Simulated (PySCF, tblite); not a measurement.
# C₄H₁₀O: bond homolysis

Wanted: bond homolysis for C₄H₁₀O (`CCCCO`).

Programs: tblite 0.8.0 and PySCF 2.14.0, with routines of our own; each step states its level. All values are computed. Atoms count from 0.

## 1. The starting structure

15 atoms, charge 0, multiplicity 1; geometry from: start built from the parent or by distance geometry.

## 2. Relaxing the molecule with GFN2-xTB

Job settings and geometry (Å):

```
{"job": {"kind": "relax", "xc": "GFN2-xTB", "basis": "xTB"}, "charge": 0, "multiplicity": 1}
C     -1.591200     0.143300     0.858500
C     -0.942200    -0.745900    -0.178500
C      0.606700    -0.619800    -0.176100
C      1.063800     0.774300    -0.660300
O      2.482300     0.762200    -0.722800
H     -2.692300    -0.062700     0.889600
H     -1.197700    -0.007200     1.854800
H     -1.473800     1.214600     0.611500
H     -1.171100    -1.802500     0.081300
H     -1.350300    -0.553600    -1.146400
H      0.997400    -0.835600     0.805500
H      1.000200    -1.381900    -0.847500
H      0.651600     1.003700    -1.611100
H      0.776900     1.547100     0.048000
H      2.830900     0.580000     0.149500
```

On the command line:

```sh
> OMP_NUM_THREADS=1 python redox_run.py task.json out
```

This one command runs all jobs of the session in turn.

The log of the run:

```text
step      E/eV     max force
  0    -482.10421    2.035
  1    -482.20641    0.398
  2    -482.21563    0.331
  3    -482.22436    0.211
  4    -482.22894    0.171
  5    -482.23360    0.155
  6    -482.23560    0.132
  7    -482.23669    0.097
  8    -482.23739    0.074
  9    -482.23801    0.060
 10    -482.23843    0.064
 11    -482.23874    0.059
 12    -482.23899    0.036
 13    -482.23917    0.036
 14    -482.23928    0.022
 15    -482.23936    0.025
 16    -482.23945    0.023
 17    -482.23956    0.028
 18    -482.23966    0.029
 19    -482.23976    0.028
 20    -482.23986    0.023
 21    -482.23996    0.026
 22    -482.24005    0.022
 23    -482.24012    0.023
 24    -482.24017    0.023
 25    -482.24022    0.018
 26    -482.24026    0.016
 27    -482.24030    0.019
 28    -482.24033    0.022
 29    -482.24038    0.022
 30    -482.24043    0.020
 31    -482.24048    0.022
 32    -482.24053    0.019
 33    -482.24057    0.019
 34    -482.24062    0.022
 35    -482.24065    0.021
 36    -482.24069    0.017
 37    -482.24073    0.017
 38    -482.24076    0.015
 39    -482.24079    0.015
 40    -482.24080    0.012
 41    -482.24082    0.012
 42    -482.24084    0.014
 43    -482.24086    0.010
```

Relaxation path: (not every step is listed)

| step | energy from step 0 (eV) | largest force (eV/Å) |
| --- | --- | --- |
| 0 | 0.0000 | 2.0353 |
| 1 | -0.1022 | 0.3983 |
| 2 | -0.1114 | 0.3312 |
| 3 | -0.1201 | 0.2115 |
| 4 | -0.1247 | 0.1706 |
| 5 | -0.1294 | 0.1548 |
| 6 | -0.1314 | 0.1320 |
| 7 | -0.1325 | 0.0973 |
| 8 | -0.1332 | 0.0738 |
| 11 | -0.1345 | 0.0594 |
| 14 | -0.1351 | 0.0217 |
| 17 | -0.1353 | 0.0282 |
| 20 | -0.1356 | 0.0234 |
| 23 | -0.1359 | 0.0226 |
| 26 | -0.1360 | 0.0162 |
| 29 | -0.1362 | 0.0222 |
| 32 | -0.1363 | 0.0185 |
| 35 | -0.1364 | 0.0214 |
| 38 | -0.1365 | 0.0154 |
| 39 | -0.1366 | 0.0148 |
| 40 | -0.1366 | 0.0117 |
| 41 | -0.1366 | 0.0117 |
| 42 | -0.1366 | 0.0139 |
| 43 | -0.1366 | 0.0099 |

Distances of close pairs at the start and the end, largest changes first:

| bond | before (Å) | after (Å) | change (Å) |
| --- | --- | --- | --- |
| C0–H5 | 1.121 | 1.087 | -0.033 |
| C3–H12 | 1.061 | 1.093 | +0.031 |
| C1–C2 | 1.554 | 1.528 | -0.026 |
| C1–H9 | 1.068 | 1.092 | +0.024 |
| C1–H8 | 1.112 | 1.093 | -0.019 |
| C0–H7 | 1.106 | 1.087 | -0.019 |
| C2–H10 | 1.078 | 1.094 | +0.016 |
| C2–C3 | 1.545 | 1.529 | -0.016 |

The final coordinates are the input of the step that follows.

## 3. Vibrational analysis with GFN2-xTB

Job settings and geometry (Å):

```
{"job": {"kind": "ir", "xc": "GFN2-xTB", "basis": "xTB"}, "charge": 0, "multiplicity": 1}
C     -1.618728     0.144314     0.863214
C     -0.935431    -0.749682    -0.165895
C      0.586698    -0.618614    -0.155140
C      1.078428     0.751103    -0.625524
O      2.479476     0.797134    -0.773655
H     -2.685758    -0.063312     0.892223
H     -1.209785    -0.035562     1.855500
H     -1.485537     1.194900     0.618525
H     -1.191953    -1.790642     0.044630
H     -1.311681    -0.510681    -1.162918
H      0.957959    -0.806589     0.856911
H      1.017830    -1.375396    -0.814604
H      0.675532     0.974143    -1.616365
H      0.748034     1.535488     0.069407
H      2.886088     0.569376     0.069866
```

The log of the run:

```text
mode    cm-1     km/mol
  1      75.7      5.42
  2     115.3      1.23
  3     218.3      0.38
  4     280.4      9.67
  5     335.9     35.30
  6     360.3    120.30
  7     485.0      4.36
  8     787.4      7.25
  9     824.1      8.65
 10     930.2      1.06
 11     963.6      8.02
 12     997.3     18.17
 13    1068.0     91.70
 14    1097.2      8.74
 15    1122.5      6.99
 16    1132.2      5.39
 17    1197.0      3.85
 18    1257.5      5.21
 19    1262.7      7.84
 20    1305.7     12.14
 21    1334.1     54.21
 22    1353.4      1.83
 23    1367.3     17.47
 24    1416.3      1.47
 25    1481.5      0.79
 26    1487.3      0.31
 27    1493.2      0.10
 28    1505.5      2.28
 29    1511.0      2.82
 30    2882.7     62.66
 31    2951.1     25.54
 32    2968.3     30.33
 33    2978.5      9.90
 34    2982.8     73.86
 35    2986.1     60.63
 36    3029.3     55.59
 37    3038.0     46.58
 38    3046.6     34.19
 39    3544.4      5.66
ZPE 353.938  H(298)-E 374.151  G(298)-E 275.527 kJ/mol  S 330.79 J/(mol K)
```

The strongest bands and the atoms that carry them (share of the mass-weighted mode):

| cm⁻¹ | km/mol | atoms |
| --- | --- | --- |
| 360 | 120.3 | H14 46 %, O4 21 % |
| 1068 | 91.7 | H12 22 %, O4 18 %, C3 15 %, H14 13 % |
| 1334 | 54.2 | H14 27 %, H12 23 %, H8 11 % |
| 2883 | 62.7 | H13 92 % |
| 2983 | 73.9 | H11 34 %, H12 31 %, H9 18 % |
| 2986 | 60.6 | H9 39 %, H11 32 %, H8 21 % |
| 3029 | 55.6 | H6 87 % |
| 3038 | 46.6 | H5 73 %, H7 16 % |

## 4. Single point (C4H10O): M06-2X/def2-TZVP

Geometry: GFN2-xTB.

Settings changed since step 3:

```diff
@@ -1,2 +1,2 @@
-{"job": {"kind": "ir", "xc": "GFN2-xTB", "basis": "xTB"}, "charge": 0, "multiplicity": 1}
+{"job": {"kind": "sp", "xc": "M06-2X", "basis": "def2-TZVP", "grid": 3}, "charge": 0, "multiplicity": 1}
 C     -1.618728     0.144314     0.863214
```

The log of the run:

```text
coarse grid: 50624 points
cycle   1  E = -233.5714227387  dE =  5.622e-01  |g| = 5.808e-01  |ddm| = 2.518e+00
cycle   2  E = -233.5676939623  dE =  3.729e-03  |g| = 6.446e-01  |ddm| = 9.881e-01
cycle   3  E = -233.6380944891  dE = -7.040e-02  |g| = 5.654e-02  |ddm| = 5.477e-01
cycle   4  E = -233.6385711918  dE = -4.767e-04  |g| = 2.702e-02  |ddm| = 5.400e-02
cycle   5  E = -233.6387414872  dE = -1.703e-04  |g| = 4.725e-03  |ddm| = 2.284e-02
cycle   6  E = -233.6387468397  dE = -5.353e-06  |g| = 8.141e-04  |ddm| = 5.144e-03
final grid: 168640 points
cycle   7  E = -233.6396790159  dE = -6.024e-06  |g| = 9.327e-04  |ddm| = 1.220e-02
cycle   8  E = -233.6396791418  dE = -1.259e-07  |g| = 7.016e-04  |ddm| = 1.732e-03
cycle   9  E = -233.6396792567  dE = -1.149e-07  |g| = 9.132e-05  |ddm| = 6.100e-04
cycle  10  E = -233.6396792593  dE = -2.543e-09  |g| = 3.245e-05  |ddm| = 1.287e-04
converged SCF energy = -233.6396792593
```

Wall time 21 s (1 thread of Arm Neoverse V1, shared host).

## 5. Single point (CH3 radical): M06-2X/def2-TZVP

Geometry: GFN2-xTB.

Job settings and geometry (Å):

```
{"job": {"kind": "sp", "xc": "M06-2X", "basis": "def2-TZVP", "grid": 3}, "charge": 0, "multiplicity": 2}
C     -1.745302     0.312981     1.046378
H     -2.681517    -0.137961     0.803325
H     -1.133512    -0.107871     1.813111
H     -1.419008     1.182736     0.520939
```

The log of the run:

```text
coarse grid: 12600 points
cycle   1  E = -39.8186733494  dE = -1.544e-01  |g| = 8.553e-02  |ddm| = 8.097e-01
cycle   2  E = -39.8227020606  dE = -4.029e-03  |g| = 3.957e-02  |ddm| = 1.025e-01
cycle   3  E = -39.8235271083  dE = -8.250e-04  |g| = 1.592e-02  |ddm| = 3.271e-02
cycle   4  E = -39.8236954342  dE = -1.683e-04  |g| = 2.711e-03  |ddm| = 1.276e-02
cycle   5  E = -39.8237066682  dE = -1.123e-05  |g| = 5.274e-04  |ddm| = 5.168e-03
cycle   6  E = -39.8237070794  dE = -4.112e-07  |g| = 4.358e-05  |ddm| = 1.150e-03
final grid: 43544 points
cycle   7  E = -39.8238277845  dE = -1.066e-06  |g| = 4.686e-04  |ddm| = 1.445e-03
cycle   8  E = -39.8238278546  dE = -7.013e-08  |g| = 3.237e-04  |ddm| = 4.863e-04
cycle   9  E = -39.8238279066  dE = -5.202e-08  |g| = 4.345e-05  |ddm| = 1.949e-04
cycle  10  E = -39.8238279090  dE = -2.383e-09  |g| = 8.107e-06  |ddm| = 7.541e-05
converged SCF energy = -39.8238279090
```

It took 1.4 s on 1 thread of Arm Neoverse V1, shared host.

## 6. Optimising the geometry with GFN2-xTB

This step treats C4H9O radical, labelled `CC[CH]CO` (the label fixes atoms and charge, not where charge and spin sit).

Job settings and geometry (Å):

```
{"job": {"kind": "relax", "xc": "GFN2-xTB", "basis": "xTB"}, "charge": 0, "multiplicity": 2}
C     -1.602500     0.138200     0.857900
C     -0.946200    -0.741000    -0.188900
C      0.604100    -0.626200    -0.151900
C      1.075900     0.765700    -0.646100
O      2.476300     0.793300    -0.762300
H     -2.696800    -0.065000     0.883400
H     -1.209400    -0.029700     1.844500
H     -1.474100     1.203900     0.623500
H     -1.182900    -1.797500     0.043400
H     -1.321000    -0.513400    -1.157600
H      1.010900    -1.379400    -0.821500
H      0.667100     0.967400    -1.616500
H      0.736900     1.537800     0.086000
H      2.893500     0.567500     0.061000
```

The log of the run:

```text
step      E/eV     max force
  0    -465.59878    3.357
  1    -465.86428    1.717
  2    -465.92396    0.845
  3    -465.95811    0.439
  4    -465.97450    0.392
  5    -465.98938    0.512
  6    -466.01098    0.524
  7    -466.03190    0.428
  8    -466.04611    0.392
  9    -466.05578    0.254
 10    -466.06215    0.211
 11    -466.06710    0.217
 12    -466.07053    0.131
 13    -466.07291    0.147
 14    -466.07507    0.135
 15    -466.07715    0.120
 16    -466.07906    0.099
 17    -466.08101    0.118
 18    -466.08286    0.115
 19    -466.08454    0.135
 20    -466.08573    0.082
 21    -466.08659    0.061
 22    -466.08735    0.083
 23    -466.08811    0.089
 24    -466.08862    0.053
 25    -466.08907    0.055
 26    -466.08965    0.067
 27    -466.09048    0.103
 28    -466.09138    0.099
 29    -466.09211    0.064
 30    -466.09265    0.061
 31    -466.09317    0.066
 32    -466.09372    0.081
 33    -466.09415    0.056
 34    -466.09443    0.035
 35    -466.09462    0.037
 36    -466.09479    0.049
 37    -466.09495    0.041
 38    -466.09507    0.033
 39    -466.09519    0.032
 40    -466.09530    0.031
 41    -466.09547    0.031
 42    -466.09560    0.038
 43    -466.09571    0.036
 44    -466.09583    0.031
 45    -466.09598    0.033
 46    -466.09614    0.036
 47    -466.09628    0.035
 48    -466.09643    0.037
 49    -466.09662    0.039
 50    -466.09687    0.046
 51    -466.09714    0.057
 52    -466.09738    0.061
 53    -466.09757    0.048
 54    -466.09774    0.039
 55    -466.09796    0.048
 56    -466.09815    0.030
 57    -466.09823    0.026
 58    -466.09830    0.025
 59    -466.09839    0.026
 60    -466.09853    0.034
 61    -466.09871    0.032
 62    -466.09897    0.040
 63    -466.09940    0.066
 64    -466.10018    0.076
 65    -466.10016    0.289
 66    -466.10235    0.098
 67    -466.10348    0.066
 68    -466.10435    0.178
 69    -466.10498    0.067
 70    -466.10551    0.052
 71    -466.10682    0.127
 72    -466.10720    0.059
 73    -466.10747    0.056
 74    -466.10819    0.059
 75    -466.10846    0.054
 76    -466.10914    0.048
 77    -466.10955    0.055
 78    -466.11006    0.069
 79    -466.11057    0.073
 80    -466.11123    0.066
 81    -466.11200    0.085
 82    -466.11292    0.092
 83    -466.11409    0.091
 84    -466.11568    0.085
 85    -466.11712    0.099
 86    -466.11820    0.090
 87    -466.11962    0.125
 88    -466.12097    0.079
 89    -466.12198    0.051
 90    -466.12220    0.047
 91    -466.12242    0.033
 92    -466.12254    0.023
 93    -466.12264    0.019
 94    -466.12268    0.016
 95    -466.12270    0.010
```

Relaxation path: (not every step is listed)

| step | energy from step 0 (eV) | largest force (eV/Å) |
| --- | --- | --- |
| 0 | 0.0000 | 3.3573 |
| 1 | -0.2655 | 1.7165 |
| 2 | -0.3252 | 0.8448 |
| 3 | -0.3593 | 0.4385 |
| 4 | -0.3757 | 0.3923 |
| 5 | -0.3906 | 0.5119 |
| 6 | -0.4122 | 0.5239 |
| 7 | -0.4331 | 0.4280 |
| 8 | -0.4473 | 0.3920 |
| 16 | -0.4803 | 0.0990 |
| 24 | -0.4898 | 0.0532 |
| 32 | -0.4949 | 0.0805 |
| 40 | -0.4965 | 0.0311 |
| 48 | -0.4977 | 0.0371 |
| 56 | -0.4994 | 0.0302 |
| 64 | -0.5014 | 0.0764 |
| 72 | -0.5084 | 0.0588 |
| 80 | -0.5125 | 0.0660 |
| 88 | -0.5222 | 0.0790 |
| 90 | -0.5234 | 0.0466 |
| 91 | -0.5236 | 0.0334 |
| 92 | -0.5238 | 0.0230 |
| 93 | -0.5239 | 0.0192 |
| 94 | -0.5239 | 0.0163 |
| 95 | -0.5239 | 0.0100 |

Distances of close pairs at the start and the end, largest changes first:

| bond | before (Å) | after (Å) | change (Å) |
| --- | --- | --- | --- |
| C1–C2 | 1.555 | 1.478 | -0.077 |
| C2–C3 | 1.551 | 1.478 | -0.072 |
| C1–H9 | 1.063 | 1.093 | +0.029 |
| C0–H5 | 1.113 | 1.087 | -0.026 |
| C0–C1 | 1.516 | 1.542 | +0.026 |
| C3–H11 | 1.072 | 1.095 | +0.023 |
| C1–H8 | 1.107 | 1.093 | -0.014 |
| O4–H13 | 0.950 | 0.964 | +0.013 |

The end geometry stands in the next job.

## 7. Vibrational analysis with GFN2-xTB

Job settings and geometry (Å):

```
{"job": {"kind": "ir", "xc": "GFN2-xTB", "basis": "xTB"}, "charge": 0, "multiplicity": 2}
C     -1.722662    -0.012523     0.891667
C     -0.938670    -0.653281    -0.271773
C      0.513909    -0.398696    -0.177514
C      1.139988     0.809018    -0.756357
O      2.501837     0.654691    -1.093498
H     -2.780560    -0.246990     0.802878
H     -1.360891    -0.389519     1.845080
H     -1.599705     1.067402     0.877237
H     -1.126473    -1.730161    -0.249505
H     -1.328110    -0.253406    -1.210935
H      1.103872    -0.999777     0.496375
H      0.634080     1.106399    -1.680825
H      1.046106     1.664469    -0.049138
H      2.949135     0.203997    -0.368759
```

The log of the run:

```text
mode    cm-1     km/mol
  1      22.4      3.41
  2      47.7      0.31
  3     203.6      2.46
  4     267.0    105.59
  5     299.8     12.61
  6     310.9     15.83
  7     418.6     19.28
  8     521.4     23.91
  9     812.1      7.74
 10     901.1      0.20
 11     933.0      4.80
 12     989.5     59.83
 13    1029.6     30.96
 14    1061.8     66.69
 15    1095.1      2.87
 16    1165.4      3.30
 17    1172.9      2.27
 18    1241.0      1.99
 19    1272.9     23.12
 20    1291.3     11.43
 21    1322.9     58.00
 22    1365.2     13.91
 23    1395.3      0.34
 24    1443.5      3.31
 25    1474.6      0.46
 26    1495.9      3.37
 27    1502.3      1.73
 28    2671.8     62.96
 29    2940.7     18.40
 30    2950.7     34.14
 31    2965.9     37.06
 32    3033.2     40.13
 33    3039.3     41.14
 34    3042.9     26.90
 35    3086.2     53.36
 36    3547.4      7.86
ZPE 313.031  H(298)-E 334.777  G(298)-E 231.004 kJ/mol  S 348.05 J/(mol K)
```

The strongest bands and the atoms that carry them (share of the mass-weighted mode):

| cm⁻¹ | km/mol | atoms |
| --- | --- | --- |
| 267 | 105.6 | H13 76 % |
| 990 | 59.8 | H5 16 %, C0 16 %, C3 14 %, H8 14 % |
| 1062 | 66.7 | H11 16 %, O4 15 %, C3 14 %, H8 11 % |
| 1323 | 58.0 | H9 20 %, H13 18 %, H11 17 %, H10 11 % |
| 2672 | 63.0 | H12 93 % |
| 3033 | 40.1 | H5 91 % |
| 3039 | 41.1 | H6 73 %, H7 17 % |
| 3086 | 53.4 | H10 92 % |

## 8. Single point (C4H9O radical, CC[CH]CO): M06-2X/def2-TZVP

Geometry: GFN2-xTB.

Settings changed since step 7:

```diff
@@ -1,2 +1,2 @@
-{"job": {"kind": "ir", "xc": "GFN2-xTB", "basis": "xTB"}, "charge": 0, "multiplicity": 2}
+{"job": {"kind": "sp", "xc": "M06-2X", "basis": "def2-TZVP", "grid": 3}, "charge": 0, "multiplicity": 2}
 C     -1.722662    -0.012523     0.891667
```

The log of the run:

```text
coarse grid: 48152 points
cycle   1  E = -232.8988301306  dE =  6.000e-01  |g| = 4.108e-01  |ddm| = 1.835e+00
cycle   2  E = -232.8963198932  dE =  2.510e-03  |g| = 4.648e-01  |ddm| = 8.233e-01
cycle   3  E = -232.9696434718  dE = -7.332e-02  |g| = 4.199e-02  |ddm| = 4.311e-01
cycle   4  E = -232.9705646106  dE = -9.211e-04  |g| = 1.996e-02  |ddm| = 6.901e-02
cycle   5  E = -232.9708227070  dE = -2.581e-04  |g| = 6.203e-03  |ddm| = 2.230e-02
cycle   6  E = -232.9708632867  dE = -4.058e-05  |g| = 2.005e-03  |ddm| = 1.388e-02
cycle   7  E = -232.9708682781  dE = -4.991e-06  |g| = 7.417e-04  |ddm| = 5.263e-03
final grid: 158832 points
cycle   8  E = -232.9719290723  dE = -8.325e-06  |g| = 1.186e-03  |ddm| = 1.042e-02
cycle   9  E = -232.9719293790  dE = -3.067e-07  |g| = 1.017e-03  |ddm| = 2.161e-03
cycle  10  E = -232.9719298548  dE = -4.758e-07  |g| = 1.289e-04  |ddm| = 7.248e-04
cycle  11  E = -232.9719298701  dE = -1.528e-08  |g| = 7.637e-05  |ddm| = 3.529e-04
cycle  12  E = -232.9719298730  dE = -2.924e-09  |g| = 2.434e-05  |ddm| = 1.099e-04
converged SCF energy = -232.9719298730
```

Wall time 43 s (1 thread of Arm Neoverse V1, shared host); peak memory 0.72 GiB.

(Continued in part 2 of 4.)
